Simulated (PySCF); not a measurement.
Species: C3H7P.
Bonds: C1–C2 (double), C2–P3, P3–C4. Hydrogens: H5, H6 on C1; H7 on C2; H8 on P3; H9, H10, H11 on C4.

Method: PBE0-D3(BJ)/def2-SVP geometry optimisation, gas phase (PySCF).

Entries marked ? are missing. Bonds in one row agree within 0.01 Å.

```
           coordinate    value
                C1=C2  1.336 Å
                C2–P3        ?
                P3–C4        ?
                C1–H5  1.095 Å
                C1–H6  1.095 Å
                C2–H7  1.099 Å
                P3–H8  1.429 Å
C4–H9, C4–H10, C4–H11  1.100 Å
             C2–C1–H5   121.7°
             C2–C1–H6   121.4°
             H5–C1–H6   116.8°
             C1–C2–P3   126.7°
             C1–C2–H7   118.8°
             P3–C2–H7   114.3°
             C2–P3–C4        ?
             C2–P3–H8    97.0°
             C4–P3–H8        ?
             P3–C4–H9   113.2°
            P3–C4–H10   108.9°
            H9–C4–H10        ?
           H10–C4–H11        ?
```

Fill in the missing values.

- C2–P3 = 1.821 Å, drawn single (alkene CH carbon to phosphine phosphorus); 0.02 Å above the sum of covalent radii, 1.80 Å.
- P3–C4 = 1.857 Å, drawn single (phosphine phosphorus to sp3 carbon bound to phosphorus); 0.03 Å above the sum of covalent radii, 1.83 Å.
- C2–P3–C4 = 100.5°, at the phosphine phosphorus; the outer atoms are 2.827 Å apart.
- C4–P3–H8 = 98.1°, at the phosphine phosphorus; the outer atoms are 2.499 Å apart.
- H9–C4–H10 = 109.4°, at the sp3 carbon bound to phosphorus; the outer atoms are 1.795 Å apart.
- H10–C4–H11 = 107.5°, at the sp3 carbon bound to phosphorus; the outer atoms are 1.774 Å apart.

Radii are Cordero's, carbon taken as 0.76, 0.73 or 0.69 Å for four, three, and two or fewer neighbours.

Whether it is a minimum is left open (no frequencies). One conformer, not necessarily the lowest (C1–C2–P3–C4 118°).

Hardware: Arm Neoverse V2, one thread, on a shared host. Cost: 12 s, 0.39 GiB resident at most. That covers the optimisation of the geometry.
